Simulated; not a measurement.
Born–Oppenheimer molecular dynamics of BH4NO (7 atoms, charge 0, multiplicity 1). It starts from a relaxed structure.

Theory: RKS revPBE/def2-SVP.

```json
{
 "ensemble": "NVE (velocity Verlet)",
 "time step": "1 fs",
 "steps asked": "150",
 "starting velocities drawn for": "50 K",
 "seed": "934851"
}
```

Frames 2 fs apart, positions in Å, forces in eV/Å.

Velocities at 100 fs (Å/ps):

```
B -0.58 -0.57 0.62
O -0.18 -0.13 0.16
H -1.99 0.47 4.42
N 1.17 0.78 -0.79
H -5.56 -2.29 2.98
H -0.45 -1.71 -4.43
H 0.98 0.86 -1.19
```

```xyz
7
Properties=species:S:1:pos:R:3:forces:R:3 time_fs=100 energy_less_start_eV=0.025 T=12
B 0.043 0.067 0.021 0.75 0.29 -1.23
O -0.002 -0.534 1.247 -0.50 -0.12 0.69
H -0.886 -0.405 1.639 0.23 -0.10 0.04
N 1.271 0.009 -0.716 -0.66 0.10 0.17
H 2.083 -0.481 -0.350 0.22 -0.10 -0.01
H 1.364 0.342 -1.675 0.01 0.00 0.15
H -0.898 0.656 -0.505 -0.05 -0.08 0.18
7
Properties=species:S:1:pos:R:3:forces:R:3 time_fs=102 energy_less_start_eV=0.025 T=12
B 0.044 0.067 0.019 0.74 0.28 -1.16
O -0.003 -0.534 1.248 -0.50 -0.10 0.65
H -0.885 -0.406 1.648 0.27 -0.09 -0.02
N 1.272 0.011 -0.717 -0.70 0.09 0.20
H 2.076 -0.488 -0.344 0.23 -0.08 -0.06
H 1.364 0.339 -1.680 0.03 -0.04 0.23
H -0.897 0.656 -0.504 -0.07 -0.07 0.17
7
Properties=species:S:1:pos:R:3:forces:R:3 time_fs=104 energy_less_start_eV=0.015 T=28
B 0.046 0.067 0.015 0.55 0.16 -0.73
O -0.005 -0.535 1.251 0.01 -0.08 0.22
H -0.874 -0.410 1.657 -0.13 -0.01 0.11
N 1.272 0.013 -0.718 -0.33 -0.20 0.50
H 2.078 -0.497 -0.341 -0.06 0.11 -0.20
H 1.364 0.334 -1.677 0.06 0.04 0.00
H -0.898 0.654 -0.497 -0.09 -0.03 0.10
7
Properties=species:S:1:pos:R:3:forces:R:3 time_fs=106 energy_less_start_eV=0.009 T=37
B 0.051 0.068 0.007 0.17 0.00 -0.10
O -0.007 -0.536 1.254 0.30 0.00 -0.16
H -0.868 -0.414 1.670 -0.30 0.05 0.12
N 1.271 0.014 -0.717 0.01 -0.32 0.49
H 2.078 -0.503 -0.345 -0.16 0.17 -0.20
H 1.367 0.330 -1.675 0.05 0.10 -0.15
H -0.903 0.650 -0.486 -0.07 0.01 0.01
7
Properties=species:S:1:pos:R:3:forces:R:3 time_fs=108 energy_less_start_eV=0.010 T=35
B 0.056 0.069 -0.001 -0.33 -0.12 0.52
O -0.009 -0.537 1.257 0.09 0.12 -0.24
H -0.872 -0.417 1.687 0.06 0.04 -0.14
N 1.269 0.015 -0.715 0.12 -0.12 -0.06
H 2.072 -0.502 -0.356 0.08 -0.01 -0.02
H 1.372 0.330 -1.677 -0.01 0.06 0.01
H -0.911 0.647 -0.474 -0.01 0.02 -0.07
7
Properties=species:S:1:pos:R:3:forces:R:3 time_fs=110 energy_less_start_eV=0.024 T=14
B 0.061 0.069 -0.007 -0.75 -0.19 0.99
O -0.010 -0.537 1.259 -0.01 0.20 -0.33
H -0.874 -0.418 1.698 0.26 0.04 -0.31
N 1.268 0.015 -0.714 0.23 0.06 -0.55
H 2.069 -0.502 -0.368 0.26 -0.15 0.14
H 1.376 0.333 -1.678 -0.07 0.02 0.18
H -0.919 0.644 -0.466 0.08 0.01 -0.11
7
Properties=species:S:1:pos:R:3:forces:R:3 time_fs=112 energy_less_start_eV=0.029 T=7
B 0.062 0.069 -0.010 -0.91 -0.23 1.20
O -0.011 -0.537 1.260 0.34 0.19 -0.58
H -0.868 -0.417 1.699 -0.05 0.09 -0.16
N 1.268 0.015 -0.714 0.52 -0.10 -0.46
H 2.075 -0.506 -0.375 0.05 -0.03 0.09
H 1.377 0.336 -1.674 -0.08 0.07 0.05
H -0.924 0.642 -0.461 0.13 0.01 -0.13
7
Properties=species:S:1:pos:R:3:forces:R:3 time_fs=114 energy_less_start_eV=0.025 T=12
B 0.060 0.068 -0.008 -0.72 -0.23 1.09
O -0.011 -0.537 1.261 0.60 0.14 -0.70
H -0.863 -0.413 1.693 -0.35 0.11 0.01
N 1.268 0.015 -0.715 0.62 -0.32 -0.09
H 2.083 -0.512 -0.378 -0.22 0.15 -0.01
H 1.376 0.343 -1.667 -0.04 0.13 -0.17
H -0.924 0.640 -0.462 0.12 0.02 -0.13
7
Properties=species:S:1:pos:R:3:forces:R:3 time_fs=116 energy_less_start_eV=0.011 T=33
B 0.056 0.067 -0.003 -0.30 -0.17 0.67
O -0.011 -0.536 1.259 0.24 0.12 -0.39
H -0.870 -0.405 1.687 -0.07 0.04 -0.08
N 1.271 0.014 -0.716 0.24 -0.22 0.00
H 2.084 -0.513 -0.382 -0.13 0.11 0.00
H 1.373 0.354 -1.667 -0.03 0.09 -0.10
H -0.920 0.639 -0.467 0.05 0.03 -0.10
7
Properties=species:S:1:pos:R:3:forces:R:3 time_fs=118 energy_less_start_eV=0.006 T=41
B 0.051 0.064 0.005 0.21 -0.05 0.06
O -0.009 -0.535 1.257 -0.24 0.09 0.05
H -0.880 -0.396 1.678 0.28 -0.05 -0.18
N 1.274 0.013 -0.717 -0.41 0.08 -0.11
H 2.080 -0.510 -0.385 0.18 -0.07 0.08
H 1.369 0.368 -1.670 -0.02 -0.03 0.15
H -0.914 0.640 -0.477 -0.01 0.03 -0.04
7
Properties=species:S:1:pos:R:3:forces:R:3 time_fs=120 energy_less_start_eV=0.011 T=33
B 0.046 0.062 0.012 0.63 0.11 -0.57
O -0.008 -0.534 1.254 -0.22 -0.03 0.26
H -0.880 -0.388 1.663 0.13 -0.07 -0.02
N 1.276 0.012 -0.719 -0.74 0.13 0.07
H 2.082 -0.509 -0.386 0.22 -0.07 0.04
H 1.364 0.382 -1.667 0.02 -0.08 0.18
H -0.908 0.641 -0.488 -0.04 0.01 0.04
7
Properties=species:S:1:pos:R:3:forces:R:3 time_fs=122 energy_less_start_eV=0.022 T=17
B 0.044 0.059 0.018 0.88 0.25 -1.05
O -0.008 -0.533 1.252 0.05 -0.16 0.31
H -0.876 -0.383 1.647 -0.26 -0.05 0.23
N 1.276 0.011 -0.720 -0.62 -0.14 0.53
H 2.092 -0.510 -0.385 -0.08 0.13 -0.10
H 1.360 0.393 -1.658 0.06 0.00 -0.05
H -0.903 0.643 -0.497 -0.03 -0.03 0.12
```

Of the whole run (150 fs, mean temperature of the second half 25 K): The conserved energy stayed within 0.11 meV per atom of its start (net change 0.047 meV per atom), so the integration is sound. Over the second half the temperature averaged 0.50 of the 50 K drawn at the start: a run that starts near a minimum puts about half its kinetic energy into the potential. A run of 0.15 ps of so small a system gives no equilibrium averages.

The run took 87 s on 1 thread of Intel(R) Xeon(R) 6975P-C (Granite Rapids), on a shared host, peak memory 0.12 GiB.
